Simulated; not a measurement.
`CCCCSC` + H–F → `CCCCF` + CH₃SH  (substitution at a C–S bond)

Calculated with an electronic-structure code (gas phase, PBE0-D4/def2-TZVP geometries, no zero-point term in ΔE). CCSD(T)/CBS is the MP2 limit (def2-TZVPP, def2-QZVPP) plus CCSD(T) − MP2 in def2-TZVPP, frozen cores. This one scheme is used for every species. Functionals use def2-TZVPP. Each species was taken in one conformer, which may not be the lowest.

```
             level  ΔE (kJ/mol)  difference from CCSD(T)/CBS
         revPBE-D4         42.3                         -1.0
            B97M-V         25.3                        -18.0
           PBE0-D4         36.8                         -6.5
        r2SCAN0-D4         32.6                        -10.7
           ωB97M-V         30.6                        -12.7
          PBE-QIDH         38.7                         -4.6
            revPBE         20.7                        -22.6
              PBE0         28.1                        -15.2
           r2SCANh         27.5                        -15.8
RPA@PBE/def2-TZVPP         28.5                        -14.8
  CCSD(T)/def2-SVP         19.7                        -23.6
SCS-MP2/def2-TZVPP         38.4                         -4.9
   CCSD/def2-TZVPP         31.7                        -11.6
CCSD(T)/def2-TZVPP         36.9                         -6.4
     HF/def2-QZVPP          2.9                        -40.4
    MP2/def2-QZVPP         55.0                         11.7
       CCSD(T)/CBS         43.3                            0
```

Largest T1 diagnostic among the species: 0.009.

At CCSD(T), def2-SVP lies −23.5 kJ/mol from the extrapolated value and def2-TZVPP −6.4 kJ/mol. The D4 term adds +15.1 kJ/mol with B3LYP and +8.6 kJ/mol with PBE0; it sums over pairs of atoms, weighted by their polarisabilities, and B3LYP, whose exchange is more repulsive, gets the larger term. Leaving LDA and LC-ωPBE aside and taking each functional with its dispersion term where it has one, the values, not all of them listed here, spread over 19.2 kJ/mol, from CAM-B3LYP-D4 to revPBE-D4. LDA lies +10.5 kJ/mol from PBE without D4.

B3LYP here is the variant with VWN-RPA as its local correlation; programs differ in this.

CCSD(T)/CBS has its own doubt, a few kJ/mol and more with outer-core shells, so smaller differences from it don't rank the levels.

Wall-clock times of runs on species here (2 to 18 atoms): CAM-B3LYP-D4/def2-TZVPP single point (4 runs), 0.2 to 3.9 s each on 2 to 4 threads, plus one NVIDIA H100 GPU for one of the runs; PBE-D4/def2-TZVPP single point (4 runs), 0.2 to 3.5 s each on 2 to 4 threads, plus one NVIDIA H100 GPU for one of the runs; wB97M-V/def2-TZVPP single point (4 runs), 0.55 to 15 s each on 2 to 4 threads, plus one NVIDIA H100 GPU for one of the runs; MP2/def2-QZVPP single point (2 runs), 4.8 to 45 s each on 2 to 4 threads, plus one NVIDIA H100 GPU for one of the runs. They ran on various AMD EPYC, Arm Neoverse and Intel Xeon processors (where recorded). Some hosts and some GPUs were shared with other jobs. The program was a development build.
